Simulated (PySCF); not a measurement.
Donors bound to Ga(CH3)3. Gas-phase values, no solvent. One relaxed conformer stands for each flexible species; it need not be the lowest. Strings in code marks are SMILES.

Level of theory: B3LYP-D3(BJ)/def2-TZVP // PBE0-D3(BJ)/def2-SVP (PySCF). B3LYP has the VWN-RPA correlation part, as in Gaussian. Delta-SCF ions had no search for a lower state. Excitations are Tamm–Dancoff values on a coarser integration grid. The basis has no diffuse functions, so Rydberg states are missing or too high.

| species | HOMO–LUMO gap (eV) | vertical ionisation energy (Delta-SCF) (eV) | S1–T1 gap (TDA) (eV) | S1 excitation (TDA) (eV) | S1 oscillator strength |
|---|---|---|---|---|---|
| adduct with H2O ([Ga(CH3)3(H2O)]) | 6.16 | ___ | ___ | 5.35 | 0.011 |
| free base H2O (`O`) | 8.99 | 12.71 | – | – | – |
| free base N(CH3)3 (`CN(C)C`) | 6.70 | ___ | 0.20 | 5.74 | 0.049 |
| free base O(CH3)2 (`O(C)C`) | 8.23 | 9.96 | ___ | 7.14 | 0.066 |
| adduct with pyridine ([Ga(CH3)3(pyridine)]) | ___ | 8.26 | 0.14 | 3.65 | 0.042 |
| adduct with NCH ([Ga(CH3)3(NCH)]) | 5.32 | 8.59 | – | ___ | ___ |
| adduct with CH3CN ([Ga(CH3)3(CH3CN)]) | 5.71 | 8.34 | – | 4.91 | ___ |
| free base CH3CN (`CC#N`) | ___ | 12.19 | 1.39 | ___ | ___ |
| free base H2S (`S`) | 7.47 | 10.40 | – | – | – |
| adduct with CH3OH ([Ga(CH3)3(CH3OH)]) | 6.44 | 8.69 | 0.11 | 5.62 | 0.013 |
| free base CH3OH (`CO`) | 8.33 | 10.86 | 0.39 | 6.94 | ___ |
| adduct with S(CH3)2 ([Ga(CH3)3(S(CH3)2)]) | 6.67 | 8.62 | 0.38 | 5.85 | ___ |

Complete the blanks.


- adduct with H2O ([Ga(CH3)3(H2O)]), vertical ionisation energy (Delta-SCF) (eV): 8.84
- adduct with H2O ([Ga(CH3)3(H2O)]), S1–T1 gap (TDA) (eV): 0.10
- free base N(CH3)3 (`CN(C)C`), vertical ionisation energy (Delta-SCF) (eV): 8.28
- free base O(CH3)2 (`O(C)C`), S1–T1 gap (TDA) (eV): 0.26
- adduct with pyridine ([Ga(CH3)3(pyridine)]), HOMO–LUMO gap (eV): 4.29
- adduct with NCH ([Ga(CH3)3(NCH)]), S1 excitation (TDA) (eV): 4.50
- adduct with NCH ([Ga(CH3)3(NCH)]), S1 oscillator strength: 0.000
- adduct with CH3CN ([Ga(CH3)3(CH3CN)]), S1 oscillator strength: 0.000
- free base CH3CN (`CC#N`), HOMO–LUMO gap (eV): 9.63
- free base CH3CN (`CC#N`), S1 excitation (TDA) (eV): 7.73
- free base CH3CN (`CC#N`), S1 oscillator strength: 0.000
- free base CH3OH (`CO`), S1 oscillator strength: 0.000
- adduct with S(CH3)2 ([Ga(CH3)3(S(CH3)2)]), S1 oscillator strength: 0.005
